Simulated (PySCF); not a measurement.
# C3H5NO: reorganisation energies

What do calculations give for the reorganisation energies of C3H5NO (`N/C=C\C=O`)?

Computed with PySCF 2.14.0 and routines of our own; the level stands in each step. Atoms count from 0.

### Step 1. The starting structure

10 atoms, charge 0, multiplicity 1; geometry from: GFN2-xTB.

### Step 2. Optimising the geometry at CAM-B3LYP/6-31G*

What the job is given:

```
{"job": {"xc": "CAM-B3LYP", "basis": "6-31G*", "grid": 1, "kind": "geom"}, "charge": 0, "multiplicity": 1}
N     -1.372286    -0.483750     0.303880
C     -0.741721     0.659332     0.034066
C      0.599286     0.723602    -0.212143
C      1.420396    -0.442348    -0.189244
O      1.037754    -1.584245     0.042459
H     -2.355972    -0.525110     0.494686
H     -0.780406    -1.313572     0.323153
H     -1.346050     1.559551     0.012454
H      1.057915     1.672850    -0.428960
H      2.489965    -0.261656    -0.402878
```

The run is started by

```sh
$ OMP_NUM_THREADS=1 python excited_run.py task.json out
```

One launch serves the whole session: the jobs run in the order shown.

Output:

```text
step   0  E = -247.15762107  max force = 0.012455
step   1  E = -247.15811532  max force = 0.001719
step   2  E = -247.15787118  max force = 0.004548
step   3  E = -247.15807880  max force = 0.002469
step   4  E = -247.15811893  max force = 0.001473
step   5  E = -247.15812574  max force = 0.000591
step   6  E = -247.15812253  max force = 0.001011
step   7  E = -247.15812829  max force = 0.000443
optimisation converged
```

It took 22 s on 1 thread of Arm Neoverse V1, shared host; peak memory 0.44 GiB.

The steps of the relaxation: (the energy doesn't fall at every step)

| step | energy from step 0 (eV) | largest force component (eV/Å) |
| --- | --- | --- |
| 0 | 0.0000 | 0.6405 |
| 1 | -0.0134 | 0.0884 |
| 2 | -0.0068 | 0.2339 |
| 3 | -0.0125 | 0.1270 |
| 4 | -0.0135 | 0.0757 |
| 5 | -0.0137 | 0.0304 |
| 6 | -0.0136 | 0.0520 |
| 7 | -0.0138 | 0.0228 |

Distances of close pairs at the start and the end, largest changes first:

| bond | before (Å) | after (Å) | change (Å) |
| --- | --- | --- | --- |
| C2–C3 | 1.426 | 1.435 | +0.009 |
| C3–O4 | 1.226 | 1.234 | +0.008 |
| N0–C1 | 1.333 | 1.340 | +0.007 |
| C2–H8 | 1.076 | 1.083 | +0.006 |
| C1–H7 | 1.084 | 1.088 | +0.003 |
| N0–H5 | 1.003 | 1.006 | +0.003 |
| C1–C2 | 1.365 | 1.367 | +0.003 |
| C3–H9 | 1.106 | 1.108 | +0.002 |

The next job starts from the end point, and lists it.

| at the end point | value |
| --- | --- |
| point group (found at 0.08 Å tolerance) | Cs |
| rotational constants (GHz, main isotopes) | 9.742, 4.851, 3.239 |
| dipole moment (D) | 3.37 |

### Step 3. Relaxation after adding or removing an electron (C3H5NO+ (doublet)): UKS CAM-B3LYP/6-31G*

What the job is given:

```
{"job": {"kind": "ionopt", "ions": [1], "xc": "CAM-B3LYP", "basis": "6-31G*", "grid": 1}, "charge": 1, "multiplicity": 2}
N     -1.439000    -0.557800     0.281451
C     -0.789664     0.581031     0.003225
C      0.554710     0.667755    -0.231433
C      1.391120    -0.497337    -0.191875
O      1.000521    -1.642372     0.050857
H     -2.430295    -0.573444     0.450778
H     -0.875157    -1.404794     0.318902
H     -1.407551     1.475387    -0.030353
H      0.996405     1.631320    -0.451512
H      2.466519    -0.331057    -0.397899
```

With the program's defaults for keys left out, this is: UKS CAM-B3LYP/6-31G* geometry optimisation of the ion from the geometry of its parent, gas phase.

Output:

```text
step       E/Eh        max force   <S^2>
  0    -246.84823423   0.077680   0.7897
  1    -246.84626866   0.034515   0.7803
  2    -246.84978182   0.025247   0.7805
  3    -246.85073913   0.023735   0.7796
  4    -246.85515121   0.015953   0.7786
  5    -246.85597713   0.006032   0.7777
  6    -246.85671364   0.003624   0.7777
  7    -246.85690234   0.002970   0.7780
  8    -246.85698896   0.002897   0.7781
  9    -246.85693581   0.003545   0.7780
 10    -246.85703699   0.000349   0.7780
 11    -246.85703893   0.000175   0.7781
optimisation converged
```

Run time: 64 s. Hardware: 1 thread of Arm Neoverse V1, shared host; peak memory 0.44 GiB.

Key values:

| quantity | value |
| --- | --- |
| geometry moved (RMSD) | 0.034 Å |
| ⟨S²⟩ | 0.778 |

Bonds of the start that changed most:

| bond | start (Å) | end (Å) |
| --- | --- | --- |
| C1–C2 | 1.367 | 1.427 |
| N0–C1 | 1.340 | 1.300 |
| C2–C3 | 1.435 | 1.471 |
| N0–H5 | 1.006 | 1.018 |
| N0–H6 | 1.018 | 1.031 |
| C3–O4 | 1.234 | 1.222 |

Mulliken spin populations:

| atom | value (e) |
| --- | --- |
| N0 | 0.32 |
| C1 | -0.10 |
| C2 | 0.76 |
| C3 | -0.16 |
| O4 | 0.23 |
| H5 | -0.01 |
| H6 | -0.01 |
| H7 | 0.00 |
| H8 | -0.03 |
| H9 | 0.00 |

The fields below are evaluated on a grid from the run's orbitals.

ELF in a plane through or near 10 of the atoms.

Ten even steps from ' ' (0.00) to '@' (1.00):
```
                                                        
                                                        
                                                        
                ..::::::..                              
                ==####**++--                            
                **@@@@%%%%##..::%%++..                  
                --%%++==@@%%..##@@%%==::----            
        ==++==----**%%####++::%%@@%%##%%@@@@++          
      ::%%@@@@@@%%----++::    ==**====@@@@@@%%::        
      --@@@@@@@@@@::--##==....--##==++@@@@@@##..        
      ::%%@@@@@@%%**%%@@++**##==++##++--====..          
        ==####++..--**::**++%%..**++==                  
                  ==##**--++##++##@@@@**                
                ::@@@@@@@@++::==@@@@@@@@++..            
                **@@@@@@@@==  ..@@@@@@@@**..            
                --@@@@@@##..    --%%%%++                
                  ::==++::        ....                  
                                                        
                                                        
                                                        
```
The map spans 10.4 Å across and 8.7 Å up, centred on the molecule. Atoms in the plane (x, y in Å): N0 (1.4, 0.5), C1 (0.8, -0.6), C2 (-0.6, -0.8), C3 (-1.5, 0.4), O4 (-1.1, 1.6), H5 (2.4, 0.6), H6 (0.8, 1.4), H7 (1.4, -1.5), H8 (-1.1, -1.7), H9 (-2.6, 0.2).

log10 of the density (e/Å³) in the same plane.

Values, 10 rows by 14 columns:
```
-4.0 -4.0 -4.0 -4.0 -4.0 -4.0 -4.0 -4.0 -4.0 -4.0 -4.0 -4.0 -4.0 -4.0
-4.0 -4.0 -4.0 -4.0 -3.4 -2.8 -2.9 -3.6 -4.0 -4.0 -4.0 -4.0 -4.0 -4.0
-4.0 -4.0 -4.0 -3.0 -1.5 -0.8 -1.0 -1.8 -2.2 -2.6 -3.4 -4.0 -4.0 -4.0
-4.0 -4.0 -2.7 -1.9 -0.6  0.8  0.4 -0.7  0.0 -0.7 -1.4 -2.4 -3.8 -4.0
-4.0 -3.3 -1.7 -0.4  0.1  1.0 -0.4 -0.8  0.4  0.7  0.1 -1.5 -3.3 -4.0
-4.0 -3.3 -1.7 -0.5 -0.2  0.1  0.1  0.0  0.4  0.0 -1.0 -2.1 -3.7 -4.0
-4.0 -4.0 -2.8 -2.1 -1.4 -0.2  0.4  0.0  0.3 -0.2 -1.8 -3.2 -4.0 -4.0
-4.0 -4.0 -4.0 -3.0 -1.7 -0.4 -0.5 -1.2 -0.7 -0.6 -2.1 -3.4 -4.0 -4.0
-4.0 -4.0 -4.0 -4.0 -2.9 -2.3 -2.3 -2.8 -2.7 -2.7 -3.4 -4.0 -4.0 -4.0
-4.0 -4.0 -4.0 -4.0 -4.0 -4.0 -4.0 -4.0 -4.0 -4.0 -4.0 -4.0 -4.0 -4.0
```
The map spans 10.4 Å across and 8.7 Å up, centred on the molecule. Atoms in the plane (x, y in Å): N0 (1.4, 0.5), C1 (0.8, -0.6), C2 (-0.6, -0.8), C3 (-1.5, 0.4), O4 (-1.1, 1.6), H5 (2.4, 0.6), H6 (0.8, 1.4), H7 (1.4, -1.5), H8 (-1.1, -1.7), H9 (-2.6, 0.2).

On the surface of density 0.002 e/bohr³ the electrostatic potential runs from 2.57 V near O4 to 7.35 V near H5.

The spin density lies nearest to C2 42 %; N0 18 %; O4 16 %; C3 7 % (beta excess).

### Step 4. Reorganisation energies: UKS CAM-B3LYP/6-31G*

Settings changed since step 3:

```diff
@@ -1,2 +1,2 @@
-{"job": {"kind": "ionopt", "ions": [1], "xc": "CAM-B3LYP", "basis": "6-31G*", "grid": 1}, "charge": 1, "multiplicity": 2}
+{"job": {"kind": "reorg", "ions": [1, -1], "xc": "CAM-B3LYP", "basis": "6-31G*", "grid": 1}, "charge": 0, "multiplicity": 1}
 N     -1.439000    -0.557800     0.281451
```

With the program's defaults for keys left out, this is: UKS CAM-B3LYP/6-31G* four-point reorganisation energy, gas phase.

Output:

```text
final grid: 38200 points
cycle   1  E = -247.0134495832  dE =  8.869e-01  |g| = 8.088e-01  |ddm| = 3.034e+00
cycle   2  E = -246.7703275491  dE =  2.431e-01  |g| = 1.396e+00  |ddm| = 2.088e+00
cycle   3  E = -247.1555281877  dE = -3.852e-01  |g| = 9.502e-02  |ddm| = 1.441e+00
cycle   4  E = -247.1574750630  dE = -1.947e-03  |g| = 5.069e-02  |ddm| = 1.308e-01
cycle   5  E = -247.1580882031  dE = -6.131e-04  |g| = 9.944e-03  |ddm| = 4.834e-02
cycle   6  E = -247.1581188351  dE = -3.063e-05  |g| = 4.547e-03  |ddm| = 1.544e-02
cycle   7  E = -247.1581268221  dE = -7.987e-06  |g| = 1.980e-03  |ddm| = 8.571e-03
cycle   8  E = -247.1581281552  dE = -1.333e-06  |g| = 6.154e-04  |ddm| = 4.292e-03
cycle   9  E = -247.1581282836  dE = -1.284e-07  |g| = 1.732e-04  |ddm| = 1.035e-03
cycle  10  E = -247.1581282914  dE = -7.780e-09  |g| = 7.470e-05  |ddm| = 2.765e-04
cycle  11  E = -247.1581282929  dE = -1.495e-09  |g| = 1.990e-05  |ddm| = 9.433e-05
cycle  12  E = -247.1581282930  dE = -9.982e-11  |g| = 8.179e-06  |ddm| = 4.789e-05
converged SCF energy = -247.1581282930

hole transfer: vertical 8.3694 eV, relaxation of the ion converged
  adiabatic 8.1931 eV, lambda(ion) 0.1763, lambda(parent) 0.2021, total 0.3784 eV

electron transfer: vertical -1.5649 eV, relaxation of the ion skipped
```

It took 6.1 s on 1 thread of Arm Neoverse V1, shared host; peak memory 0.44 GiB.

### Step 5. Relaxation after adding or removing an electron (C₃H₅NO+ (doublet)): UKS CAM-B3LYP/6-31G*

Settings changed since step 4:

```diff
@@ -1,2 +1,2 @@
-{"job": {"kind": "reorg", "ions": [1, -1], "xc": "CAM-B3LYP", "basis": "6-31G*", "grid": 1}, "charge": 0, "multiplicity": 1}
+{"job": {"kind": "ionopt", "ions": [1], "xc": "CAM-B3LYP", "basis": "6-31G*", "grid": 1}, "charge": 1, "multiplicity": 2}
 N     -1.439000    -0.557800     0.281451
```

With the program's defaults for keys left out, this is: UKS CAM-B3LYP/6-31G* geometry optimisation of the ion from the geometry of its parent, gas phase.

Output:

```text
step       E/Eh        max force   <S^2>
  0    -246.84823423   0.077680   0.7897
  1    -246.84626866   0.034515   0.7803
  2    -246.84978182   0.025247   0.7805
  3    -246.85073913   0.023735   0.7796
  4    -246.85515121   0.015953   0.7786
  5    -246.85597713   0.006032   0.7777
  6    -246.85671364   0.003624   0.7777
  7    -246.85690234   0.002970   0.7780
  8    -246.85698896   0.002897   0.7781
  9    -246.85693581   0.003545   0.7780
 10    -246.85703699   0.000349   0.7780
 11    -246.85703893   0.000175   0.7781
optimisation converged
```

Run time: 61 s. Hardware: 1 thread of Arm Neoverse V1, shared host; peak memory 0.44 GiB.

In short:

| quantity | value |
| --- | --- |
| geometry moved (RMSD) | 0.034 Å |
| ⟨S²⟩ | 0.778 |

Bonds of the start that changed most:

| bond | start (Å) | end (Å) |
| --- | --- | --- |
| C1–C2 | 1.367 | 1.427 |
| N0–C1 | 1.340 | 1.300 |
| C2–C3 | 1.435 | 1.471 |
| N0–H5 | 1.006 | 1.018 |
| N0–H6 | 1.018 | 1.031 |
| C3–O4 | 1.234 | 1.222 |

### Step 6. Reorganisation energies: UKS CAM-B3LYP/6-31G*

Settings changed since step 5:

```diff
@@ -1,2 +1,2 @@
-{"job": {"kind": "ionopt", "ions": [1], "xc": "CAM-B3LYP", "basis": "6-31G*", "grid": 1}, "charge": 1, "multiplicity": 2}
+{"job": {"kind": "reorg", "ions": [1], "xc": "CAM-B3LYP", "basis": "6-31G*", "grid": 1}, "charge": 0, "multiplicity": 1}
 N     -1.439000    -0.557800     0.281451
```

Level: UKS CAM-B3LYP/6-31G* four-point reorganisation energy, gas phase.

Output:

```text
final grid: 38200 points
cycle   1  E = -247.0134495832  dE =  8.869e-01  |g| = 8.088e-01  |ddm| = 3.034e+00
cycle   2  E = -246.7703275491  dE =  2.431e-01  |g| = 1.396e+00  |ddm| = 2.088e+00
cycle   3  E = -247.1555281877  dE = -3.852e-01  |g| = 9.502e-02  |ddm| = 1.441e+00
cycle   4  E = -247.1574750630  dE = -1.947e-03  |g| = 5.069e-02  |ddm| = 1.308e-01
cycle   5  E = -247.1580882031  dE = -6.131e-04  |g| = 9.944e-03  |ddm| = 4.834e-02
cycle   6  E = -247.1581188351  dE = -3.063e-05  |g| = 4.547e-03  |ddm| = 1.544e-02
cycle   7  E = -247.1581268221  dE = -7.987e-06  |g| = 1.980e-03  |ddm| = 8.571e-03
cycle   8  E = -247.1581281552  dE = -1.333e-06  |g| = 6.154e-04  |ddm| = 4.292e-03
cycle   9  E = -247.1581282836  dE = -1.284e-07  |g| = 1.732e-04  |ddm| = 1.035e-03
cycle  10  E = -247.1581282914  dE = -7.780e-09  |g| = 7.470e-05  |ddm| = 2.765e-04
cycle  11  E = -247.1581282929  dE = -1.495e-09  |g| = 1.990e-05  |ddm| = 9.433e-05
cycle  12  E = -247.1581282930  dE = -9.982e-11  |g| = 8.179e-06  |ddm| = 4.789e-05
converged SCF energy = -247.1581282930

hole transfer: vertical 8.3694 eV, relaxation of the ion converged
  adiabatic 8.1931 eV, lambda(ion) 0.1763, lambda(parent) 0.2021, total 0.3784 eV
```

Run time: 1.7 s. Hardware: 1 thread of Arm Neoverse V1, shared host; peak memory 0.44 GiB.

### Step 7. What came out

| quantity | value |
| --- | --- |
| point group | Cs |
| rotational constants (main isotopes) | 9.74, 4.85, 3.24 GHz |
| geometry moved (RMSD) (step 3, UKS CAM-B3LYP/6-31G*) | 0.034 Å |
| hole reorganisation energy (step 4, UKS CAM-B3LYP/6-31G*) | 0.3784 eV |
| geometry moved (RMSD) (step 5, UKS CAM-B3LYP/6-31G*) | 0.034 Å |
| hole reorganisation energy (step 6, UKS CAM-B3LYP/6-31G*) | 0.3784 eV |

What this shows: Relaxing lowered the energy by 0.014 eV in 7 steps; the close pair that moved most is C2–C3, from 1.426 to 1.435 Å. In steps 3, 5 (relaxation after adding or removing an electron), among the bonds C1–C2 changes most, from 1.367 to 1.427 Å.
